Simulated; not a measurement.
Species: dihydroxy(dimethoxy)silane, C2H8O4Si, charge 0, multiplicity 1. SMILES: CO[Si](O)(O)OC
Structure (B3LYP-D3(BJ)/def2-TZVP minimum search):
```
Si
O 1 1.6292
C 2 1.4220 1 124.32
H 3 1.0896 2 107.92 1 -176.37
H 3 1.0921 4 109.20 2 -120.75
H 3 1.0934 4 108.84 5 -118.75
O 1 1.6292 2 114.78 3 -69.01
C 7 1.4220 1 124.32 2 -69.01
H 8 1.0896 7 107.92 1 -176.37
H 8 1.0921 9 109.20 7 -120.75
H 8 1.0934 9 108.84 10 -118.75
O 1 1.6353 2 107.06 3 49.17
H 12 0.9601 1 117.40 2 -160.94
O 1 1.6353 2 106.67 3 172.60
H 14 0.9601 1 117.40 2 -37.61
```


Property: enthalpy of formation at 298 K (from the atomisation energy, B3LYP-D3(BJ)/def2-TZVP harmonic zero-point and thermal terms from the program, and the atoms' enthalpies of formation in the G2/97 table, which holds older values for B and Si; no spin-orbit terms, and no core term in the frozen-core levels), in kcal/mol. Cores are frozen in the correlated levels unless marked. Open shells are spin-unrestricted. No spin-orbit coupling. No relativistic terms. The coupled-cluster limit lacks core correlation, which all-electron functionals hold. CBS(X,Y): correlation extrapolated as X^-3; Hartree-Fock from the larger set.

| level | program | enthalpy of formation at 298 K (kcal/mol) |
|---|---|---|
| BHLYP/def2-TZVPD | unnamed code | -234.8 |

Question: Estimate the value at CCSD(T)/CBS(cc-pV(T+d)Z,cc-pV(Q+d)Z) as computed with an electronic-structure code.

Answer: -305.5 kcal/mol
